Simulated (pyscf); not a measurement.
PySCF, gas phase, ωB97X-D3(BJ)/def2-SVP geometries.

Task: Estimate the classical barrier height and the reaction energy of HCl + HS–Ta(Cl)(Cl)(Cl)–Cl → Cl–Ta(Cl)(Cl)(Cl)–Cl + H₂S at ωB97M-D3(BJ)/def2-TZVP. The step runs on the singlet surface, breaks Cl–H, S–Ta and forms Cl–Ta, H–S; take the separated reactants as zero.

Result: ΔE‡ = 0.13 eV, ΔE = -0.28 eV. Zero-point energy shifts the barrier by -0.01 eV. It is a four-centre exchange, with an imaginary mode of 624i cm⁻¹. On the reactant side the descent ends in an adduct with a Cl–Ta contact, 0.22 eV under the separated species and 0.14 eV under the saddle at ωB97X-D3(BJ)/def2-TZVP. On the product side the descent ends in an adduct with a S–Ta contact, 0.80 eV under the separated species and 0.92 eV under the saddle at ωB97X-D3(BJ)/def2-TZVP. What is counted as formed (Cl–Ta) is already present as a longer contact in the reactant adduct; forming that adduct is a step of its own. What is counted as broken (S–Ta) persists as a longer contact in the product adduct; parting that adduct is a step of its own. At ωB97X-D3(BJ)/def2-TZVP the barrier from the zero used here is -0.09 eV. This is the saddle that the search found; another between the same sides may lie lower. Elements past Kr carry the def2 core potentials, without spin-orbit coupling.
